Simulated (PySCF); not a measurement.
Compound: C4H6FN.
Atom-mapped SMILES: `[F:1][C@@H:2]1[CH:3]=[N:4][CH2:5][CH2:6]1`

Cartesian coordinates in Å at the GFN2-xTB level; atoms count from 1:
```xyz
12
C4H6FN angstrom
F      0.8478   -1.8129    1.0120
C      0.5663   -0.9522   -0.0286
C      1.3601    0.3336    0.0800
N      0.6850    1.3904    0.0256
C     -0.7177    1.0936   -0.1152
C     -0.8769   -0.4405    0.0112
H      0.8206   -1.5000   -0.9456
H      2.4310    0.3414    0.1941
H     -1.2649    1.6493    0.6480
H     -1.0429    1.4618   -1.0912
H     -1.3203   -0.7086    0.9696
H     -1.4870   -0.8567   -0.7860
```

NICS is the negative of the GIAO shielding at a point without a nucleus: at the ring centre (0) and 1 Å above and below it (1); zz is the component along the ring normal. Level: GIAO PBE0/pcSseg-1 (PySCF, non-relativistic, gas phase) on the GFN2-xTB geometry, one conformer.

Ring bond lengths (Å), with Mayer bond orders in brackets: C2–C3 1.515 (0.96), C3–N4 1.255 (1.95), N4–C5 1.441 (1.00), C5–C6 1.547 (1.01), C6–C2 1.532 (1.03).

Problem. What do the NICS probes read (ppm)?

Solution. 
| ring | type | NICS(0) | NICS(1), two faces | NICS(1)zz, two faces | rms pucker (Å) | centre to ring atoms, mean (Å) |
| --- | --- | --- | --- | --- | --- | --- |
| C2–C3–N4–C5–C6 | 5-membered ring with N; formal bonds 1 double, 4 single | -1.7 | -4.7 / -3.6 | -7.2 / -4.6 | 0.05 | 1.24 |

Problem. What can be read from them?

Solution. 
- C2–C3–N4–C5–C6: mean NICS(1)zz -5.9 ppm, shielded. C2, C5, C6 have four or more neighbours, so the value isn't read as a sign of a π ring current.

Problem. List the ring angles and the Hirshfeld charges of the ring atoms.

Solution. 
- C2–C3–N4–C5–C6: C2 102.0° (+0.060 e), C3 115.4° (+0.030 e), N4 110.8° (-0.153 e), C5 107.2° (-0.026 e), C6 103.4° (-0.082 e); sum 538.9° against 540° for a flat convex ring.

Problem. How shielded are the nuclei of the rings and their hydrogens (means over atoms taken as equivalent)?

Solution. 
| atoms | environment | σ isotropic (ppm) | principal values of the symmetric part, first atom (ppm) |
| --- | --- | --- | --- |
| C2 | sp3 C–F carbon | 84.5 | 41.9, 87.7, 123.9 |
| C3 | imine carbon | 17.4 | -86.1, 38.1, 100.3 |
| N4 | imine nitrogen | -132.7 | -496.1, -133.3, 231.3 |
| C5 | sp3 carbon bound to nitrogen | 122.0 | 83.1, 118.5, 164.5 |
| C6 | ring CH2 carbon | 154.5 | 124.5, 162.1, 176.7 |
| H7 | methine hydrogen | 25.94 | 22.7, 26.5, 28.7 |
| H8 | hydrogen on a C=N carbon | 24.02 | 22.4, 24.2, 25.5 |
| H9 | methylene hydrogen | 27.18 | 23.2, 26.5, 31.8 |
| H10 | methylene hydrogen | 27.59 | 23.7, 26.8, 32.2 |
| H11 | methylene hydrogen | 29.79 | 25.5, 28.6, 35.3 |
| H12 | methylene hydrogen | 29.39 | 25.2, 28.0, 34.9 |

Time: 15 s (grids of density and orbitals included). Hardware: an Arm Neoverse V1 with one thread, on a shared host. This is the whole shielding run at PBE0/pcSseg-1, SCF included.
